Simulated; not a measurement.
## Redistribution: CF4 + C4H10S → CHF3S + C4H9F

Gas-phase species: CF4 (tetrafluoromethane) `FC(F)(F)F`, singlet; C4H10S `CCCCS`, singlet; CHF3S (trifluoromethanethiol) `FC(F)(F)S`, singlet; C4H9F (1-fluorobutane) `CCCCF`, singlet. The partners trade F for SH; both sit on C, so the bond types are kept.

Shapes, held fixed at every level: PBE0-D4/def2-TZVP. Flexible molecules stand in one conformer, not always the lowest. Programs: an electronic-structure code. The zero-point and thermal change to 298 K, harmonic and unscaled (PBE0-D4/def2-TZVP), is -0.6 kJ/mol.

Estimate ΔH(298 K) of this reaction.

The highest level, CCSD(T)/CBS estimate, gives ΔH(298 K) = +59.8 kJ/mol; the levels span +50.9 to +77.0. The column of differences is taken from that level and isn't an error. No measured value is set beside it here. The CBS estimate extrapolates MP2 from def2-TZVPP and def2-QZVPP and adds CCSD(T) − MP2 in the triple-zeta set, cores frozen.

```tsv
level	kind	ΔH(298 K) (kJ/mol)	less CCSD(T)/CBS estimate
HF/def2-SVP	Hartree–Fock	+77.0	+17.2
PBE-D4/def2-TZVPP	GGA	+50.9	-8.9
r2SCAN-D4/def2-TZVPP	meta-GGA	+57.4	-2.4
PBE0-D4/def2-TZVPP	global hybrid	+61.1	+1.3
r2SCAN0-D4/def2-TZVPP	global hybrid	+65.1	+5.3
wB97X-V/def2-TZVPP	range-separated hybrid	+55.3	-4.5
CCSD/def2-SVP	coupled cluster or CI	+76.3	+16.5
CCSD(T)/CBS estimate	coupled cluster or CI	+59.8	0.0
```

Time and hardware: 36 timed runs behind this (inputs of 5 to 15 atoms) took 1.2 s to 18 min of wall time each (median 6.8 s), on 2 to 4 threads of Arm Neoverse V1 (where recorded). Among them: PBE-D4/def2-TZVPP single point (4 runs), 1.2 to 3.8 s each; CCSD(T)/def2-TZVPP single point (4 runs), 16 s to 18 min each. The times give a sense of scale, and aren't a controlled comparison. Some hosts were shared, and the program was a development build.
